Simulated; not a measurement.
C4H8O can be A, `CC1COC1`, or B, `C=COCC`.

Isolated molecules relaxed with PBE0-D4/def2-TZVP; ΔE leaves out vibrations. CBS: MP2 limit from def2 TZ/QZ plus the TZ coupled-cluster correction, frozen cores. DFT in def2-TZVPP. Each species was taken in one conformer, which may not be the lowest.

(1) Which is lower in electronic energy at CCSD(T)/CBS, and by how much? (Best estimate.)

(2) Give E(B) − E(A) in kJ/mol with PBE0-D4, HF/def2-TZVPP, ωB97M-V, PBE-D4, CCSD/def2-TZVPP, B2PLYP, CCSD(T)/def2-TZVPP. (Estimate.)

Largest T1 diagnostic: 0.012.

## Answers

(1) Computed: B, by 28.1 kJ/mol.

(2) Computed: PBE0-D4 -18.6, HF/def2-TZVPP -37.8, ωB97M-V -24.8, PBE-D4 -27.2, CCSD/def2-TZVPP -24.0, B2PLYP -36.8, CCSD(T)/def2-TZVPP -26.0. None reverses the order clearly.

From PBE to PBE0 (25 % exact exchange), in def2-TZVPP and without D4, E(B) − E(A) moves by +8.9 kJ/mol. In def2-TZVPP, CCSD(T) changes the Hartree–Fock value by +11.8 kJ/mol (the triples alone add −2.0 kJ/mol) and MP2 changes it by +15.4 kJ/mol.

Wall-clock times of runs on species here (13 atoms): PBE-D4/def2-TZVPP single point (2 runs), 2 to 2.7 s each; CCSD(T)/def2-TZVPP single point (2 runs), 2.5 to 3.4 min each. They ran on 4 threads of Arm Neoverse V1 or Arm Neoverse V2. The hosts were shared, and the program was a development build.
